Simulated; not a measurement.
Subject: the cohesive energy of Zn (hcp, P6₃/mmc) (energy to part it into free atoms). Reaction: Zn (hcp) → Zn (atom). The value is per atom of the solid.

Zn (hcp, P6₃/mmc), 2 atoms in the cell, k-point mesh 30×30×12 on the run's own vectors.
Zn is modelled in the hexagonal space group P6₃/mmc (No. 194), the hcp (Mg type) structure, Pearson symbol hP2. Lattice parameters: a = 2.6469 Å, b = 2.6469 Å, c = 5.0227 Å, α = 90.00°, β = 90.00°, γ = 120.00°. Zn on 2d has 6 Zn at 2.647 Å and 6 Zn at 2.940 Å (anticuboctahedral). (Neighbours: up to the widest gap in distance over summed covalent radii, below 1.35, at either atom.)

An isolated Zn atom (singlet) in a box of 11 × 11 × 12 Å.

All numbers come from an electronic-structure code, plane waves with PAW, the program's default PAW set, cutoff 500 eV. The structures are at rest with PBE; other levels are single points on them. Neutral cells; Fermi-Dirac smearing of at most 0.10 eV in the solids, energies taken to zero width. The lattices are those relaxed with PBE, so at other levels the solids can be strained. A dispersion term (D3(BJ), or D4 for r2SCAN) was computed beside these levels and is taken off wherever the name lacks it. Nuclei at rest; no vibrational terms.

Task: Estimate the value that r2SCAN returns for this input.

Result: 1.46 eV/atom, for Zn (hcp) → Zn (atom).
